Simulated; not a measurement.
The input, for the program:

```yaml
crystal:
  periodic: [false, false, false]
  atoms:
    - {symbol: H, position_ang: [0.000000, 0.000000, -1.380667]}
    - {symbol: H, position_ang: [0.000000, 0.000000, -0.117667]}
    - {symbol: Br, position_ang: [0.000000, 0.000000, 1.498333]}
basis:
  gaussian: {orbitals: cc-pVTZ}
magnetization: {spin_polarized: false, initial_magnetization: 1}
correlation: {method: ccsd, electrons: outside_noble_gas}
accuracy: high
output: {forces: true}
```

```sh
$ dft run in.yaml --threads 1 --pin off --events-out ev --progress --plain --max-ram 2393MiB
```

**Question.** Roughly how long does this take on 1 thread of Arm Neoverse V1, shared host, and how much host memory?

**Answer.** 18 s wall and 0.37 GiB.

```
926 factors; integrals over basis functions are off by at most 4.3e-9 eV
mean field evaluation 1: about -70028.2949 eV, gradient 9.3e0 eV
mean field evaluation 2: about -70028.3031 eV, gradient 9.2e0 eV
mean field evaluation 4: about -70029.0508 eV, gradient 2.1e0 eV
mean field evaluation 8: about -70029.1547 eV, gradient 6.4e-4 eV
mean field evaluation 16: about -70028.2950 eV, gradient 9.3e0 eV
mean field evaluation 32: about -70026.8939 eV, gradient 1.1e-8 eV
mean field evaluation 64: about -70026.8552 eV, gradient 4.9e0 eV
mean field evaluation 96: about -70029.1547 eV, gradient 1.8e-3 eV
mean field -70029.15466735 eV, -2573.5239665592 hartree, gradient 1.8e-8 eV, S^2 0.750000; 3 other end points of the search recorded, 0 dependent functions left out
mean field evaluation 128: about -70029.3133 eV, gradient 1.9e-1 eV
determinant -70029.15466735 eV, -2573.5239665592 hartree, with singles and doubles -70034.81561967 eV, -2573.7320027198 hartree
determinant -70026.89386769 eV, -2573.4408837041 hartree, with singles and doubles -70032.72200627 eV, -2573.6550638464 hartree
14 core orbitals not correlated: weight in the atoms' cores, before any rotation towards them, 1.000 or more for the frozen orbitals, at most 0.000 for the correlated occupied ones
reference -70029.15466735 eV, -2573.5239665592 hartree; 5, 4 occupied and 52, 53 virtual orbitals, 926 factors
second order -4.96977816 eV of doubles, -0.04880190 eV of singles
cycle   1  -5.62544562 eV  change   -2.0e-1 eV  update   1.4e-2
cycle   2  -5.63695200 eV  change   -1.2e-2 eV  update   3.8e-3
cycle   3  -5.63854432 eV  change   -1.6e-3 eV  update   2.1e-3
cycle   4  -5.64026686 eV  change   -1.7e-3 eV  update   1.1e-3
cycle   5  -5.64132429 eV  change   -1.1e-3 eV  update   5.2e-4
cycle   6  -5.64170637 eV  change   -3.8e-4 eV  update   1.8e-4
cycle   7  -5.64179042 eV  change   -8.4e-5 eV  update   5.6e-5
cycle   8  -5.64181586 eV  change   -2.5e-5 eV  update   2.2e-5
cycle   9  -5.64181850 eV  change   -2.6e-6 eV  update   8.4e-6
cycle  10  -5.64181743 eV  change    1.1e-6 eV  update   2.5e-6
cycle  11  -5.64181790 eV  change   -4.7e-7 eV  update   7.4e-7
cycle  12  -5.64181775 eV  change    1.5e-7 eV  update   2.7e-7
cycle  13  -5.64181774 eV  change    7.5e-9 eV  update   8.6e-8
cycle  14  -5.64181772 eV  change    2.4e-8 eV  update   3.3e-8
cycle  15  -5.64181772 eV  change    2.1e-9 eV  update   1.9e-8
cycle  16  -5.64181774 eV  change   -2.0e-8 eV  update   6.5e-8
cycle  17  -5.64181774 eV  change  -4.6e-10 eV  update   1.7e-8
cycle  18  -5.64181774 eV  change   -1.2e-9 eV  update   4.2e-9
cycle  19  -5.64181774 eV  change   8.7e-10 eV  update   1.5e-9
cycle  20  -5.64181774 eV  change   5.7e-10 eV  update  6.2e-10
cycle  21  -5.64181774 eV  change   4.0e-10 eV  update  2.8e-10
the calculation of the forces begins
Total energy: -70034.79648509 eV, -2573.7312995369 hartree
Atom 0 at     0.000000     0.000000    -1.380667 Å, force    -0.000000    -0.000000     0.663111 eV/Å
Atom 1 at     0.000000     0.000000    -0.117667 Å, force     0.000000     0.000000     1.020945 eV/Å
Atom 2 at     0.000000     0.000000     1.498333 Å, force     0.000000     0.000000    -1.684056 eV/Å
Dipole moment:     0.000000     0.000000    -0.279783 e Å
```

Forces (eV/Å):
```
H    0.000  0.000  0.663
H    0.000  0.000  1.021
Br   0.000  0.000 -1.684
```
